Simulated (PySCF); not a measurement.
FLi, triplet, at the geometry of the source list (a higher spin typed on purpose: for a closed-shell molecule this is an excited state).

PySCF was given this input:
```python
from pyscf import gto, scf, dft

mol = gto.M(
    atom='''
Li   -0.406400   -0.335100   -0.549000
F     0.406400    0.335100    0.549000
''',
    basis='def2-svp',
    charge=0,
    spin=2,
    verbose=4,
)

mf = dft.UKS(mol)
mf.xc = 'hse06'
mf.kernel()
mf.analyze()
```

Task: What does this run give for the nuclear repulsion energy, number of basis functions, <S^2>, total energy, HOMO energy?

Result: 
```yaml
nuclear_repulsion_energy: 9.3897 Eh
number_of_basis_functions: 23
"<S^2>": 2.001
total_energy: -2911.4184 eV
HOMO energy: -2.94 eV
```

These values belong to the state on which the SCF converged, which isn't shown to be the lowest.
